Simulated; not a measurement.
hcp Cd, treated with PBE (plane waves, PAW).

Numerical settings: plane-wave cutoff 500 eV, 18×18×1 k mesh (along the axes of the cell as run), Fermi–Dirac smearing 0.1 eV, scalar-relativistic PAW data made under PBE.

Question: What does this level give for the surface energy of the (10-11) face and work function of the (10-11) face?

Answer: 
- surface energy of the (10-11) face = 0.40 J/m²
- work function of the (10-11) face = 3.89 eV

The slab of 12 atoms is relaxed and unreconstructed.

The computed numbers hold no vibrational or temperature effects.
